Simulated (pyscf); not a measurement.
`[Al][O][SiH3]` [singlet] + `[H][H]` -> `[AlH]` [singlet] + `[OH][SiH3]`, a four-centre exchange (singlet surface; Al–O, H–H broken, Al–H, H–O formed). PySCF, gas phase, ωB97X-D3(BJ)/def2-SVP geometries. Energies in eV from the separated reactants.

Small-basis levels: PySCF, no dispersion term, spherical d functions. AM1 to PM7: differences of heats of formation from MOPAC, which are fitted to 298 K values and so differ in kind from electronic energies by zero-point and thermal terms. Cost: rough CPU time at the saddle relative to B3LYP/6-31G*, from one job on a shared machine.

| level | barrier | reaction energy | cost |
|---|---|---|---|
| HF/6-31G* | 2.37 | +2.03 | 0.07 |
| SVWN5/6-31G* | 1.32 | +2.30 | 1.0 |
| B3LYP/STO-3G | 1.65 | +2.75 | 0.5 |
| B3LYP/3-21G | ___ | +2.83 | 0.7 |
| B3LYP/LANL2DZ | ___ | +2.47 | 0.6 |
| M06-2X/6-31G* | 1.92 | +2.31 | 2 |
| PBE/def2-SVP | 1.45 | +2.14 | 1 |
| AM1 | 2.91 | +2.38 | – |
| PM6 | 4.09 | +5.08 | – |
| ωB97M-D3(BJ)/def2-TZVP | ___ | +2.20 | – |

Task: Fill in the missing entries.

Result: 
- B3LYP/3-21G, barrier: 1.85
- B3LYP/LANL2DZ, barrier: 1.87
- ωB97M-D3(BJ)/def2-TZVP, barrier: 1.89

Against the last row the barrier runs from -0.57 (SVWN5/6-31G*) to +2.20 eV (PM6). ωB97M-D3(BJ)/def2-TZVP has limits of its own. On the product side the descent ends in an adduct with a Al–O contact, 0.55 eV under the separated species and 0.19 eV under the saddle at ωB97X-D3(BJ)/def2-TZVP. At ωB97M-D3(BJ) the saddle lies under the separated products, which points to a path from their complex (located at ωB97X-D3(BJ) alone), and parting the products costs more than the saddle. What is counted as broken (Al–O) persists as a longer contact in the product adduct; parting that adduct is a step of its own. One saddle was located; it need not be the lowest between these sides.
